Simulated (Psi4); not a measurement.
**FNO-CCSD(T)/6-31G(d) (spherical functions, occ tolerance 3e-05, sweep point 4) run of [NO2]+ (SMILES O=[N+]=O)**

Aim: the energy change on altering one bond length of [NO2]+ at FNO-CCSD(T)/6-31G* (spherical functions, occ tolerance 3e-05, sweep point 4), from 2 runs. 

The calculation is run with Psi4 1.11.

4 further runs of the same task are left out: 2 that didn't finish, 2 set aside as unsound or not needed.

## Step 1: The structure to begin with

[NO2]+ has 3 atoms, charge +1, and is taken as a singlet. As SMILES, `O=[N+]=O`. The coordinates come from a PBE0-D4/def2-TZVP relaxation.

Bond lengths: O1–N2 1.110 Å, N2–O3 1.110 Å. Angles: O1–N2–O3 180.0°.

## Step 2: A single-point energy at FNO-CCSD(T)/6-31G(d) (spherical functions, occ tolerance 3e-05, sweep point 4)

job.in reads:

```
memory 1600 mb

molecule m {
  1 1
  O     -0.572980     0.927020    -0.209580
  N     -0.000010    -0.000010     0.000000
  O      0.572990    -0.927010     0.209580
  symmetry c1
}

set basis 6-31G*
set puream true
set scf_type pk
set dft_radial_points 99
set dft_spherical_points 590
set num_frozen_docc 3
set occ_tolerance 3e-05

e_tot = energy('fno-ccsd(t)')
print_variables()
```

The run is started by

```
$ psi4 -n 1 job.in job.out
```

job.out:

```text
[...]
  Running in c1 symmetry.
[...]
  Nuclear repulsion =   68.664162171166481
[...]
  Multiplicity = 1
[...]
  Nalpha       = 11
  Nbeta        = 11
[...]
    Number of basis functions: 42
[...]
   @RHF iter   1:  -203.51857750930409    4.03425e-01   1.52314e-02 ADIIS/DIIS
[...]
   @RHF iter  10:  -203.67507831522786   -8.49809e-12   8.00855e-09 DIIS
[...]
    Orbital Energies [Eh]
    ---------------------
    Doubly Occupied:
       1A    -21.125802     2A    -21.125719     3A    -16.333154
       4A     -2.129837     5A     -1.991086     6A     -1.268304
       7A     -1.207299     8A     -1.207299     9A     -1.180875
      10A     -0.928207    11A     -0.928207
[...]
  @RHF Final Energy:  -203.67507831522786
   => Energetics <=
    Nuclear Repulsion Energy =             68.6641621711664811
    One-Electron Energy =                -405.8269028941141414
    Two-Electron Energy =                 133.4876624077197960
    Total Energy =                       -203.6750783152278643
[...]
 Multipole Moments:
 ------------------------------------------------------------------------------------
     Multipole            Electronic (a.u.)      Nuclear  (a.u.)        Total (a.u.)
 ------------------------------------------------------------------------------------
 L = 1.  Multiply by 2.5417464519 to convert [e a0] to [Debye]
 Dipole X            :         -0.0000192            0.0000001           -0.0000191
 Dipole Y            :          0.0000009           -0.0000000            0.0000009
 Dipole Z            :         -0.0000269            0.0000000           -0.0000269
 Magnitude           :                                                    0.0000330
[...]
      * MP2 total energy:                   -204.222135874798
[...]
      * MP2 total energy:                   -204.222135874798
[...]
      * MP3 total energy:                   -204.178720856389
[...]
      * CCSD total energy:                  -204.195725982308
[...]
      * CCSD(T) total energy                -204.222634233675
[...]
```

Wall time 4.2 s (1 thread of Intel Xeon at 2.70GHz, shared host); peak memory 0.21 GiB.

## Step 3: The distorted shape, same level

calc.inp reads:

```
memory 1600 mb

molecule {
  1 1
  O     -1.031358     1.668647    -0.377245
  N     -0.000010    -0.000010     0.000000
  O      0.572990    -0.927010     0.209580
  symmetry c1
}

set {
  basis                6-31G*
  puream               true
  scf_type             pk
  dft_radial_points    99
  dft_spherical_points 590
  num_frozen_docc      3
  occ_tolerance        3e-05
}

result, w = energy('fno-ccsd(t)', return_wfn=True)
```

The run is started by

```
$ psi4 calc.inp calc.out -n 1
```

calc.out:

```text
[...]
  Running in c1 symmetry.
[...]
  Nuclear repulsion =   52.436649935737321
[...]
  Multiplicity = 1
[...]
  Nalpha       = 11
  Nbeta        = 11
[...]
    Number of basis functions: 42
[...]
   @RHF iter   1:  -203.02923291788207   -4.40149e-01   2.01572e-02 DIIS/ADIIS
[...]
   @RHF iter  13:  -203.53578979217849   -2.10321e-12   7.19101e-09 DIIS
[...]
    Orbital Energies [Eh]
    ---------------------
    Doubly Occupied:
       1A    -21.235241     2A    -20.939330     3A    -16.286143
       4A     -2.122250     5A     -1.501461     6A     -1.357574
       7A     -1.145592     8A     -1.131994     9A     -1.131994
      10A     -0.798036    11A     -0.798036
[...]
  @RHF Final Energy:  -203.53578979217849
   => Energetics <=
    Nuclear Repulsion Energy =             52.4366499357373215
    One-Electron Energy =                -375.0495780597177031
    Two-Electron Energy =                 119.0771383318019048
    Total Energy =                       -203.5357897921784911
[...]
 Multipole Moments:
 ------------------------------------------------------------------------------------
     Multipole            Electronic (a.u.)      Nuclear  (a.u.)        Total (a.u.)
 ------------------------------------------------------------------------------------
 L = 1.  Multiply by 2.5417464519 to convert [e a0] to [Debye]
 Dipole X            :          0.0000028            0.0000001            0.0000029
 Dipole Y            :         -0.0000001           -0.0000000           -0.0000001
 Dipole Z            :         -1.2157640            0.0021956           -1.2135683
 Magnitude           :                                                    1.2135683
[...]
      * MP2 total energy:                   -204.003386853883
[...]
      * MP2 total energy:                   -204.003386853883
[...]
      * MP3 total energy:                   -203.995004352596
[...]
      * CCSD total energy:                  -204.025325419040
[...]
      * CCSD(T) total energy                -204.047009558161
[...]
```

It took 6 s on 1 thread of Intel Xeon at 2.70GHz, shared host; peak memory 0.21 GiB.

## Step 4: Outcome

Level: FNO-CCSD(T)/6-31G* (spherical functions, occ tolerance 3e-05, sweep point 4), 3 core orbitals frozen.

| quantity | value |
| --- | --- |
| first shape: total energy | -204.22263 Eh |
| first shape: HOMO energy (Hartree–Fock orbitals) | -25.26 eV |
| first shape: LUMO energy (Hartree–Fock orbitals) | -6.18 eV |
| first shape: HOMO–LUMO gap (Hartree–Fock orbitals) | 19.08 eV |
| first shape: correlation energy (3 core orbitals frozen) | -547.6 mEh |
| first shape: (T) correction | -26.91 mEh |
| first shape: T1 diagnostic | 0.021 |
| distorted shape: total energy | -204.04701 Eh |
| distorted shape: HOMO energy (Hartree–Fock orbitals) | -21.72 eV |
| distorted shape: LUMO energy (Hartree–Fock orbitals) | -8.56 eV |
| distorted shape: HOMO–LUMO gap (Hartree–Fock orbitals) | 13.15 eV |
| distorted shape: correlation energy (3 core orbitals frozen) | -511.2 mEh |
| distorted shape: (T) correction | -21.68 mEh |
| distorted shape: T1 diagnostic | 0.025 |
| energy change with the O1–N2 bond stretched from 1.110 to 1.998 Å | 4.779 eV |

What this shows: With the O1–N2 bond stretched from 1.110 to 1.998 Å the energy rises by 4.78 eV (110 kcal/mol). The first shape isn't relaxed at this level, so the change isn't measured from a minimum. The T1 diagnostic (first shape) of 0.021 is above the customary mark for such species, so a single reference may not serve. The triples (first shape) make up 4.9 % of the correlation energy. The T1 diagnostic (distorted shape) of 0.025 is above the customary mark for such species, so a single reference may not serve. The triples (distorted shape) make up 4.2 % of the correlation energy.
